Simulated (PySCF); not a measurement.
C2H6OS, SMILES CS(C)=O. Atoms are numbered in the order given.

```xyz
10

C     -0.1853    -0.8117    -1.3666
S      0.4521     0.2373     0.0000
C     -0.1853    -0.8117     1.3666
O     -0.3951     1.4856     0.0000
H      0.0485    -0.2751    -2.2960
H      0.3033    -1.7973    -1.3612
H     -1.2756    -0.8981    -1.2515
H     -1.2756    -0.8981     1.2515
H      0.0485    -0.2751     2.2960
H      0.3033    -1.7973     1.3612
```

Geometry: B3LYP-D3(BJ)/def2-SVP.

Method: PBE/def2-TZVP run with PySCF.

Atomic charges (e):

```tsv
atom	IAO	meta-Löwdin	Mulliken
C1	[?]	-0.49	-0.36
S2	[?]	0.96	0.41
C3	[?]	-0.49	-0.36
O4	[?]	-0.80	-0.50
H5	[?]	0.14	0.15
H6	[?]	0.13	0.12
H7	[?]	0.13	0.13
H8	[?]	0.13	0.13
H9	[?]	0.14	0.15
H10	[?]	0.13	0.12
```

Task: Fill in the missing entries. (An estimate is asked for; the answer gives what the named calculation found.)

Result: 
- C1, IAO: -0.59
- S2, IAO: 1.09
- C3, IAO: -0.59
- O4, IAO: -0.89
- H5, IAO: 0.17
- H6, IAO: 0.16
- H7, IAO: 0.16
- H8, IAO: 0.16
- H9, IAO: 0.17
- H10, IAO: 0.16

Task: Give the Mayer and Wiberg (Löwdin basis) orders of the bonds. (An estimate is asked for; the answer gives what the named calculation found.)

Result: 
```tsv
bond	Mayer	Wiberg
C1–S2	0.95	1.27
S2–C3	0.95	1.27
S2–O4	1.70	2.33
C1–H5	0.95	0.93
C1–H6	0.93	0.93
C1–H7	0.95	0.93
C3–H8	0.95	0.93
C3–H9	0.95	0.93
C3–H10	0.93	0.93
```
